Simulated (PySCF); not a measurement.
Compound: C6H9 (doublet state).
Z-matrix (Å and degrees, GFN2-xTB geometry), rows numbered from 1:
```
C 
C   1  1.3648
C   2  1.3878  1  127.37
C   3  1.4515  2  126.06  1     0.00
C   4  1.5169  3  119.46  2   145.97
C   5  1.4876  4   60.64  3   108.49
H   1  1.0745  2  120.85  3  -179.99
H   1  1.0747  2  122.48  3     0.05
H   2  1.0840  1  116.91  3   179.97
H   3  1.0810  2  118.00  1  -179.96
H   4  1.0814  3  115.52  2     0.16
H   5  1.0790  4  117.57  6   109.40
H   5  1.0793  4  117.47  6  -108.60
H   6  1.0795  4  117.45  5   108.60
H   6  1.0791  4  117.50  5  -109.43
```

The hyperfine couplings belong to this conformer and change with its torsions.

The species is `[CH2]/C=C\C1CC1` [radical].

Computed, not measured: PySCF, UKS B3LYP, pcH-1 on C H, non-relativistic, mean-field spin-orbit, GIAO. One conformer (not necessarily the lowest) at the GFN2-xTB geometry, without solvent, vibrations or thermal averaging. Couplings are sensitive to structure, and on GFN2-xTB geometries they can be far from those on DFT ones. No stability test was run, so a lower SCF solution isn't excluded. ⟨S²⟩ is 0.774 where a pure state has 0.75.

The isotropic 13C couplings, averaged over equivalent nuclei, are +54.3, +51.1, -46.3, +29.3, -23.7 MHz. Assign them to C1; C2; C3; C4; C5/C6.

```
 site  a_iso (MHz)  ρ(0) (bohr⁻³)                 position  distance from C3 (Å)  spin population  largest |T| (MHz)
   C1        +51.1        +0.0455         a main spin site                  2.47            +0.65               95.2
   C2        -46.3        -0.0412           1 bond from C1                  1.39            -0.25               26.9
   C3        +54.3        +0.0483  largest spin population                  0.00            +0.65              100.4
   C4        -23.7        -0.0211           1 bond from C3                  1.45            -0.06                1.5
C5/C6        +29.3        +0.0261          2 bonds from C3                  2.56            +0.04               10.5
```

ρ(0) is the spin density at the nucleus and T the dipolar tensor; entries for several nuclei are means. The largest Mulliken spin populations are on C3 (+0.65), C1 (+0.65), C2 (-0.25) and C4 (-0.06). The positive populations add up to 1.40 and the negative ones to -0.40, together 2S = 1. The angles at C3 add up to 360.0°, so it is planar; its axial dipolar tensor and the negative coupling of its proton fit spin in a p orbital normal to that plane. Main spin sites, with 60 % or more of the largest population: C1, C3; positions count bonds from the nearest.

The spin density at the nucleus, in bohr⁻³, is negative for C2 (-0.0412), C4 (-0.0211) and H10 (-0.0090), for instance. A restricted open-shell determinant has no negative spin density anywhere; here it arises because α and β orbitals differ (spin polarisation).

Class means assume fast exchange of nuclei equivalent by connectivity; if that motion is slow, each nucleus keeps its own coupling. H7 and H8 aren't averaged: C1 is flat or nearly so (angle sum 360°), and its turn about the short C1–C2 bond (1.36 Å) is taken as slow.

Timing: the PySCF run behind this (15 atoms in its input) took 32 s of wall time on one thread of AMD EPYC 7B13, with a peak memory of 0.87 GiB. The host was shared with other jobs.
